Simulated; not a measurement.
We consider 1T (CdI2-type) CdI2, described by r²SCAN0 (PAW).

Numerical settings: plane-wave cutoff 520 eV, 9×9×4 k mesh (along the axes of the cell as run), Fermi–Dirac smearing 0.01 eV, scalar-relativistic PAW data made under PBE.

Cell (relaxed at this level):

```xyz
3
Lattice="2.1364 -3.7004 0.0000 2.1364 3.7004 0.0000 0.0000 0.0000 7.1635" Properties=species:S:1:pos:R:3 pbc="T T T"
Cd     0.0000     0.0000     0.0000
I      2.1364     1.2335     1.7017
I      2.1364    -1.2335     5.4619
```

Task: Give the computed band gap and smallest direct gap on the k points sampled.

Result: 
* **band gap**: 4.36 eV
* **smallest direct gap on the k points sampled**: 4.67 eV

Note: the cell comes from a level without a dispersion term, which matters for the spacing of layers, chains or molecules; the cell has widely spaced layers and the level no dispersion term, so their spacing and the moduli can rest on weak binding.

Spin–orbit coupling is not included; with these elements it can move the gap by several tenths of an eV or more.

The computed numbers hold no vibrational or temperature effects.

It cost roughly 80 core-minutes of CPU time.

The program is an electronic-structure code.
